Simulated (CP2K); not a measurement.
# C3H6O2 (ethyl formate): PBE/TZV2P-MOLOPT-PBE-GTH (core potential)

What is the energy change on altering one bond length of C3H6O2 (ethyl formate) at PBE/TZV2P-MOLOPT-PBE-GTH (core potential)? 

The results are computed with CP2K 2026.2.

### 1 The system as given

C3H6O2 has 11 atoms, charge 0, and is taken as a singlet. As SMILES, `CCOC=O`. The coordinates come from a PBE0-D4/def2-TZVP relaxation. This is one conformer, not always the lowest.

Bond lengths: C1–C2 1.508 Å, C2–O3 1.438 Å, O3–C4 1.329 Å, C4–O5 1.197 Å, C1–H6 1.092 Å, C1–H7 1.091 Å, C1–H8 1.092 Å, C2–H9 1.091 Å, C2–H10 1.090 Å, C4–H11 1.100 Å. Some angles: C1–C2–O3 111.3°, C2–O3–C4 116.4°, O3–C4–O5 126.3°, C1–C2–H9 111.3°, C1–C2–H10 111.5°, O3–C2–H9 108.7°, O3–C2–H10 104.4°, C2–C1–H6 109.6°, C2–C1–H7 110.8°, C2–C1–H8 110.9°.

### 2 A single-point energy at PBE/TZV2P-MOLOPT-PBE-GTH (core potential)

qs.inp

```
&FORCE_EVAL
   METHOD QS
   &DFT
      BASIS_SET_FILE_NAME BASIS_MOLOPT_UZH
      POTENTIAL_FILE_NAME POTENTIAL_UZH
      CHARGE 0
      MULTIPLICITY 1
      &QS
         METHOD GPW
         EPS_DEFAULT 1.0E-10
      &END QS
      &MGRID
         CUTOFF 400
         REL_CUTOFF 50
         NGRIDS 4
      &END MGRID
      &POISSON
         PERIODIC NONE
         POISSON_SOLVER MULTIPOLE
      &END POISSON
      &SCF
         SCF_GUESS ATOMIC
         EPS_SCF 1.0E-06
         MAX_SCF 100
         ADDED_MOS 10
         &DIAGONALIZATION
            ALGORITHM STANDARD
         &END DIAGONALIZATION
         &MIXING
            METHOD BROYDEN_MIXING
            ALPHA 0.3
            NBUFFER 4
         &END MIXING
      &END SCF
      &XC
         &XC_FUNCTIONAL PBE
         &END XC_FUNCTIONAL
      &END XC
      ! extra output
      &PRINT
         &MOMENTS
            PERIODIC F
            REFERENCE COM
            MAX_MOMENT 1
         &END MOMENTS
         &MO ON
            ENERGIES T
            OCCUPATION_NUMBERS T
            NDIGITS 6
            &EACH
               QS_SCF 0
            &END EACH
            ADD_LAST NUMERIC
         &END MO
         &HIRSHFELD OFF
         &END HIRSHFELD
      &END PRINT
   &END DFT
   ! structure
   &SUBSYS
      ! box in angstrom
      &CELL
         ABC [angstrom] 9.6 10.1 12
         PERIODIC NONE
      &END CELL
      &COORD
         UNIT bohr
         C     -0.5659730    -0.9919172     2.3288985
         C      0.3038680     1.2549671     0.8054013
         O     -0.9272886     1.3445401    -1.6157158
         C      0.1082813    -0.0279679    -3.4470494
         O      1.9621026    -1.3118479    -3.2748954
         H      0.2959311    -0.9346585     4.2038847
         H     -0.0088817    -2.7550317     1.4184284
         H     -2.6159479    -0.9737759     2.5592561
         H      2.3442053     1.2137711     0.5102261
         H     -0.2167516     3.0303648     1.7117139
         H     -1.0094917     0.2023897    -5.1846526
      &END COORD
      &TOPOLOGY
         &CENTER_COORDINATES
         &END CENTER_COORDINATES
      &END TOPOLOGY
      &KIND C
         BASIS_SET TZV2P-MOLOPT-PBE-GTH-q4
         POTENTIAL GTH-PBE-q4
      &END KIND
      &KIND O
         BASIS_SET TZV2P-MOLOPT-PBE-GTH-q6
         POTENTIAL GTH-PBE-q6
      &END KIND
      &KIND H
         BASIS_SET TZV2P-MOLOPT-PBE-GTH-q1
         POTENTIAL GTH-PBE-q1
      &END KIND
   &END SUBSYS
&END FORCE_EVAL

&GLOBAL
   PROJECT_NAME qs
   RUN_TYPE ENERGY
   PRINT_LEVEL MEDIUM
&END GLOBAL
```

Run with:

```sh
$ OMP_NUM_THREADS=1 cp2k.psmp qs.inp > qs.out
```

The program printed:

```text
CP2K| version string:                                       CP2K version 2026.2
[...]
 GLOBAL| Method name                                                        CP2K
[...]
 GLOBAL| Run type                                                         ENERGY
[...]
 DFT| Spin restricted Kohn-Sham (RKS) calculation                            RKS
 DFT| Multiplicity                                                             1
[...]
 DFT| Charge                                                                   0
[...]
 FUNCTIONAL| PBE:
 QS| Method:                                                                 GPW
[...]
 QS| Density cutoff [a.u.]:                                                200.0
[...]
 QS| Relative density cutoff [a.u.]:                                        25.0
[...]
                             - Atoms:                                         11
[...]
                             - Spherical basis functions:                    229
[...]
 Number of electrons:                                                         30
[...]
     1 NoMix/Diag. 0.30E+00    1.1     0.87361514       -52.2796542349 -5.23E+01
[...]
    31 Broy./Diag. 0.30E+00    1.5     0.00000097       -52.6836308401  1.49E-06
  *** SCF run converged in    31 steps ***
[...]
  Overlap energy of the core charge distribution:               0.00000248104909
  Self energy of the core charge distribution:               -131.51630383475808
  Core Hamiltonian energy:                                     39.40179138900188
  Hartree energy:                                              53.84776885654127
  Exchange-correlation energy:                                -14.41688973188761
  Total energy:                                               -52.68363084005345
[...]
                     Mulliken Population Analysis
 #  Atom  Element  Kind  Atomic population                           Net charge
       1     C        1          3.817186                              0.182814
       2     C        1          3.475977                              0.524023
       3     O        2          6.436948                             -0.436948
       4     C        1          3.291300                              0.708700
       5     O        2          6.622669                             -0.622669
       6     H        3          1.062668                             -0.062668
       7     H        3          1.065225                             -0.065225
       8     H        3          1.054791                             -0.054791
       9     H        3          1.073538                             -0.073538
      10     H        3          1.061664                             -0.061664
      11     H        3          1.038034                             -0.038034
 # Total charge                             30.000000                  0.000000
[...]
  Dipole moment [Debye]
    X= -0.1107769E+01 Y=  0.9875477E+00 Z=  0.1335747E+01  Total=      1.9966531
 ENERGY| Total FORCE_EVAL ( QS ) energy [hartree]            -52.683630840053453
[...]
```

It took 45 s on 1 thread of Arm Neoverse V2, shared host; peak memory 1.3 GiB.

### 3 The distorted shape, same level

molecule.xyz

```xyz
11

C     -0.463918    -0.306986     1.523162
C     -0.003618     0.882014     0.716962
O     -0.655118     0.929414    -0.564238
C      0.057300    -0.014800    -1.824100
O      1.038300    -0.694200    -1.733000
H     -0.007818    -0.276686     2.515362
H     -0.169118    -1.239986     1.041362
H     -1.548718    -0.297386     1.645062
H      1.076082     0.860214     0.560762
H     -0.279118     1.821514     1.196562
H     -0.534200     0.107100    -2.743600
```

molecule.inp

```
&FORCE_EVAL
   METHOD Quickstep
   &DFT
      BASIS_SET_FILE_NAME BASIS_MOLOPT_UZH
      POTENTIAL_FILE_NAME POTENTIAL_UZH
      &QS
         METHOD GPW
         EPS_DEFAULT 1.0E-10
      &END QS
      &MGRID
         CUTOFF 400
         REL_CUTOFF 50
         NGRIDS 4
      &END MGRID
      &POISSON
         PERIODIC NONE
         POISSON_SOLVER MULTIPOLE
      &END POISSON
      &SCF
         SCF_GUESS ATOMIC
         EPS_SCF 1.0E-06
         MAX_SCF 100
         ADDED_MOS 5
         &DIAGONALIZATION
            ALGORITHM STANDARD
         &END DIAGONALIZATION
         &MIXING
            METHOD BROYDEN_MIXING
            ALPHA 0.3
            NBUFFER 4
         &END MIXING
      &END SCF
      &XC
         &XC_FUNCTIONAL PBE
         &END XC_FUNCTIONAL
      &END XC
      &PRINT
         &MOMENTS
            PERIODIC F
            REFERENCE COM
            MAX_MOMENT 1
         &END MOMENTS
         &MO ON
            ENERGIES T
            OCCUPATION_NUMBERS T
            NDIGITS 6
            &EACH
               QS_SCF 0
            &END EACH
            ADD_LAST NUMERIC
         &END MO
         &HIRSHFELD OFF
         &END HIRSHFELD
      &END PRINT
   &END DFT
   &SUBSYS
      &CELL
         ABC 9.6 10.1 12.3
         PERIODIC NONE
      &END CELL
      &TOPOLOGY
         COORD_FILE_NAME molecule.xyz
         COORD_FILE_FORMAT XYZ
         &CENTER_COORDINATES
         &END CENTER_COORDINATES
      &END TOPOLOGY
      &KIND C
         BASIS_SET TZV2P-MOLOPT-PBE-GTH-q4
         POTENTIAL GTH-PBE-q4
      &END KIND
      &KIND O
         BASIS_SET TZV2P-MOLOPT-PBE-GTH-q6
         POTENTIAL GTH-PBE-q6
      &END KIND
      &KIND H
         BASIS_SET TZV2P-MOLOPT-PBE-GTH-q1
         POTENTIAL GTH-PBE-q1
      &END KIND
   &END SUBSYS
&END FORCE_EVAL
&GLOBAL
   PROJECT molecule
   RUN_TYPE ENERGY
   PRINT_LEVEL MEDIUM
&END GLOBAL
```

Run with:

```sh
$ OMP_NUM_THREADS=1 cp2k.psmp molecule.inp > molecule.out
```

The program printed, cut to the lines that bear on the results:

```text
CP2K| version string:                                       CP2K version 2026.2
[...]
 GLOBAL| Method name                                                        CP2K
[...]
 GLOBAL| Run type                                                         ENERGY
[...]
 DFT| Spin restricted Kohn-Sham (RKS) calculation                            RKS
 DFT| Multiplicity                                                             1
[...]
 DFT| Charge                                                                   0
[...]
 FUNCTIONAL| PBE:
 QS| Method:                                                                 GPW
[...]
 QS| Density cutoff [a.u.]:                                                200.0
[...]
 QS| Relative density cutoff [a.u.]:                                        25.0
[...]
                             - Atoms:                                         11
[...]
                             - Spherical basis functions:                    229
[...]
 Number of electrons:                                                         30
[...]
     1 NoMix/Diag. 0.30E+00    1.1     0.87650152       -52.0822747916 -5.21E+01
[...]
    33 Broy./Diag. 0.30E+00    1.4     0.00000089       -52.6425926729  9.10E-09
  *** SCF run converged in    33 steps ***
[...]
  Overlap energy of the core charge distribution:               0.00000246390248
  Self energy of the core charge distribution:               -131.51630383475808
  Core Hamiltonian energy:                                     38.84288398778562
  Hartree energy:                                              54.27898993703224
  Exchange-correlation energy:                                -14.24816522689342
  Total energy:                                               -52.64259267293114
[...]
                     Mulliken Population Analysis
 #  Atom  Element  Kind  Atomic population                           Net charge
       1     C        1          3.815407                              0.184593
       2     C        1          3.440010                              0.559990
       3     O        2          6.577580                             -0.577580
       4     C        1          3.366903                              0.633097
[...]
  Dipole moment [Debye]
    X= -0.3645937E+00 Y=  0.1098309E+00 Z= -0.5882834E-01  Total=      0.3852949
 ENERGY| Total FORCE_EVAL ( QS ) energy [hartree]            -52.642592672931144
[...]
```

It took 48 s on 1 thread of Arm Neoverse V2, shared host; peak memory 1.3 GiB.

### 4 Summary of results

Level: PBE/TZV2P-MOLOPT-PBE-GTH (core potential).

| quantity | value |
| --- | --- |
| first shape: total energy | -52.68363 Eh |
| first shape: dipole moment | 2.00 D |
| first shape: HOMO energy | -6.57 eV |
| first shape: LUMO energy | -1.05 eV |
| first shape: HOMO–LUMO gap | 5.52 eV |
| distorted shape: total energy | -52.64259 Eh |
| distorted shape: dipole moment | 0.39 D |
| distorted shape: HOMO energy | -6.40 eV |
| distorted shape: LUMO energy | -2.36 eV |
| distorted shape: HOMO–LUMO gap | 4.04 eV |
| energy change with the O3–C4 bond stretched from 1.329 to 1.728 Å | 1.117 eV |

In words: With the O3–C4 bond stretched from 1.329 to 1.728 Å the energy rises by 1.12 eV (26 kcal/mol). The first shape isn't relaxed at this level, so the change isn't measured from a minimum.
